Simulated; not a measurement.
Reactions of `OC(O)(F)Cl`.

Program: an electronic-structure code. Geometries: PBE0-D4/def2-TZVP. ΔE: electronic, gas phase. CCSD(T)/CBS is the MP2 limit (def2-TZVPP, def2-QZVPP) plus CCSD(T) − MP2 in def2-TZVPP, frozen cores. This one scheme is used for every species, atoms too. Functionals use def2-TZVPP. No spin–orbit coupling; open shells (•) take unrestricted orbitals. Spin–orbit coupling would lower the free atoms: a little for C, Cl, F, O. One conformer a species, not always the lowest.

```csv
reaction,r2SCAN-D4 (kJ/mol),CCSD(T)/def2-SVP (kJ/mol),CCSD/CBS(def2) (kJ/mol),B97M-V (kJ/mol),CCSD(T)/CBS(def2) (kJ/mol)
`OC(O)(F)Cl` → C• + Cl• + F• + 2 H• + 2 O•,2613,2421,2532,2590,2596
`OC(O)(F)Cl` + HCl → `OC(O)(Cl)Cl` + H–F,38,55,29,42,24
`OC(O)(F)Cl` + H₂ → `OC(F)Cl` + H₂O,-53,-36,-71,-55,-67
`OC(O)(F)Cl` + H₂O → `OC(O)(O)F` + HCl,-39,-67,-40,-42,-37
`OC(O)(F)Cl` + HCl → `OC(F)(Cl)Cl` + H₂O,37,66,38,41,34
`OC(O)(F)Cl` + NH₃ → `NC(O)(O)F` + HCl,-44,-68,-51,-45,-47
`OC(O)(F)Cl` + H₂O → `OC(O)(O)Cl` + H–F,-17,-14,-13,-13,-15
```

Largest T1 diagnostic: 0.011, for `OC(O)(O)Cl`.

Wall-clock times of runs on species here (2 to 9 atoms): CCSD(T)/def2-QZVPP single point (5 runs), 0.15 to 10 s each; PBE0-D4/def2-TZVP vibrational analysis (12 runs), 0.15 s to 2.6 min each. They ran on 2 threads of various AMD EPYC, Arm Neoverse and Intel Xeon processors (where recorded). Some hosts were shared, and the program was a development build.
